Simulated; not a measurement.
## Relative stability

Two relaxed structures of C$_{3}$H$_{3}$Cl, singlet (PBE0-D4/def2-TZVP; forces vanish, vibrations not checked).

A:

```json
{"atom": "C1", "x (Å)": "-1.5605", "y (Å)": "0.3821", "z (Å)": "-0.6691"}
{"atom": "C2", "x (Å)": "-0.4661", "y (Å)": "0.1666", "z (Å)": "-0.2293"}
{"atom": "C3", "x (Å)": "0.8571", "y (Å)": "-0.0761", "z (Å)": "0.2924"}
{"atom": "Cl4", "x (Å)": "0.9586", "y (Å)": "-1.6217", "z (Å)": "1.1895"}
{"atom": "H5", "x (Å)": "-2.5336", "y (Å)": "0.5696", "z (Å)": "-1.0578"}
{"atom": "H6", "x (Å)": "1.5905", "y (Å)": "-0.1309", "z (Å)": "-0.5123"}
{"atom": "H7", "x (Å)": "1.1539", "y (Å)": "0.7103", "z (Å)": "0.9865"}
```

B:

```xyz
7
angstrom
C -1.6712 0.3428 -0.2512
C -0.3855 0.2931 -0.0830
C 0.9030 0.2519 0.0699
Cl -2.7935 -0.3185 0.8866
H -2.1370 0.8008 -1.1143
H 1.4886 -0.5802 -0.3092
H 1.4347 1.0471 0.5837
```

Computed with an electronic-structure code (basis: def2-TZVPP); correlated methods freeze the cores. B3LYP uses VWN-RPA correlation.

Task: Which structure is lower at CCSD(T), and by how much? (Judge from chemistry; the value comes from the calculation.)

Result: By the calculation: B, by 4.7 kJ/mol (electronic energy, against the other). By their contacts, A is C₃H₃Cl (C#CCCl) and B is C₃H₃Cl (C=C=CCl).

Task: Do the other methods give the same order? (Judge from chemistry; the calculation decides.)

Result: Computed: Not all: HF, MP2 give the other order.

```csv
method,E(B) − E(A) (kJ/mol)
PBE-D4,-27.3
r2SCAN-D4,-23.1
PBE0-D4,-20.0
B3LYP-D4,-19.2
wB97M-V,-10.5
HF,1.6
MP2,8.1
CCSD,-2.5
CCSD(T),-4.7
```

No T1 diagnostic of these runs exceeds 0.012.

For scale, one of the runs: CCSD(T)/def2-TZVPP, 177 basis functions, launched by `dft run in.yaml --threads 2 --pin off --events-out ev --progress --plain --max-ram 4352MiB`. Time: 45 s of wall clock on 2 CPU threads of an Arm Neoverse V1; the host was shared. Peak host memory: 1.6 GiB.
